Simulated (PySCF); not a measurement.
This PySCF input asks for the NMR shieldings of `[H]/N=C\[C@]12C[C@H]1C2`, C₅H₇N; the geometry comes from PBE0-D3(BJ)/def2-SVP.

```python
import basis_set_exchange as bse
import numpy as np
from pyscf import gto, dft
from pyscf.prop import nmr

atoms = """
H     2.340693    0.932354    0.313447
N     2.475446    0.181538   -0.374438
C     1.397304   -0.477810   -0.507106
C     0.116098   -0.229975    0.150381
C    -1.149110   -1.034312    0.116917
C    -1.141832    0.349540   -0.417214
C    -0.450436    1.034463    0.711060
H     1.402625   -1.340068   -1.197951
H    -1.191739   -1.852059   -0.611568
H    -1.660344   -1.244270    1.067715
H    -1.314908    0.700301   -1.433842
H    -0.908258    1.019166    1.710671
H     0.084461    1.961132    0.471929
"""
names = dict.fromkeys(["H", "N", "C"], "pcSseg-1")
basis = {el: gto.basis.parse(bse.get_basis(n, elements=[el], fmt="nwchem")) for el, n in names.items()}
mol = gto.M(atom=atoms, basis=basis, charge=0, verbose=0)
mf = dft.RKS(mol, xc="PBE0")
mf.grids.level = 2
mf.grids.alignment = dft.numint.BLKSIZE   # the property module wants whole blocks of grid points
mf.conv_tol = 1e-9
mf.kernel()

calc = nmr.RKS(mf)   # GIAO
C = mf.mo_coeff
Co = C[:, mf.mo_occ > 0]
resp = mf.gen_response(singlet=True, hermi=2)
def vind(x):   # induced exchange potential for any number of trial vectors
    d = np.einsum("pi,xij,qj->xpq", C, 2 * x.reshape(-1, C.shape[1], Co.shape[1]), Co, optimize=True)
    return np.einsum("xpq,pi,qj->xij", resp(d - d.transpose(0, 2, 1)), C, Co, optimize=True).ravel()
mo1, _ = nmr.rhf.solve_mo1(calc, with_cphf=vind)
sigma = calc.kernel(mo1)
for i, s in enumerate(sigma):   # ppm
    w = np.linalg.eigvalsh((s + s.T) / 2)
    print("%2d %-2s iso %8.1f  s11 %8.1f  s22 %8.1f  s33 %8.1f" % (i, mol.atom_pure_symbol(i), w.mean(), *w))
```

Task: What does it print?

Result: 
```
 0 H  iso     21.2  s11     10.6  s22     23.6  s33     29.4
 1 N  iso    -86.8  s11   -419.8  s22    -76.9  s33    236.1
 2 C  iso      8.6  s11   -116.1  s22     23.3  s33    118.5
 3 C  iso    167.5  s11    130.0  s22    163.8  s33    208.6
 4 C  iso    148.9  s11    134.9  s22    145.7  s33    166.2
 5 C  iso    170.4  s11    143.6  s22    179.8  s33    187.9
 6 C  iso    154.0  s11    142.6  s22    152.5  s33    167.0
 7 H  iso     23.4  s11     20.7  s22     20.9  s33     28.7
 8 H  iso     29.5  s11     24.6  s22     25.5  s33     38.4
 9 H  iso     30.2  s11     24.7  s22     27.2  s33     38.7
10 H  iso     29.6  s11     24.0  s22     26.6  s33     38.2
11 H  iso     30.5  s11     25.0  s22     27.2  s33     39.4
12 H  iso     29.6  s11     24.9  s22     25.7  s33     38.2
```

These numbers come from an equivalent density-fitted implementation of the same equations, which agrees with the script to about 0.01 ppm for H and up to a few tenths of a ppm for heavy atoms, so last digits may differ.

Task: Turn these shieldings into chemical shifts. References, each an isolated molecule treated in the same way: TMS for 1H (σref 31.27) and 13C (σref 184.41); 15N (σref 265.67) against NH3.

Result: Averaging equivalent atoms: H 0: 10.07; H 7: 7.84; H 8/12: 1.72; H 10: 1.68; H 9/11: 0.92; N 1: 352.5; C 2: 175.8; C 4/6: 32.9; C 3: 16.9; C 5: 14.0 ppm. Experimental scales use liquid or dissolved standards, which lie at an offset from isolated NH3 (liquid NH3: subtract about 20 ppm). Unscaled 15N shifts of sp2 nitrogen come out 20 to 40 ppm too high even then.

Size and cost of the density-fitted run: 137 basis functions, 9.5 s wall time on 1 thread of an Arm Neoverse V2, shared host.
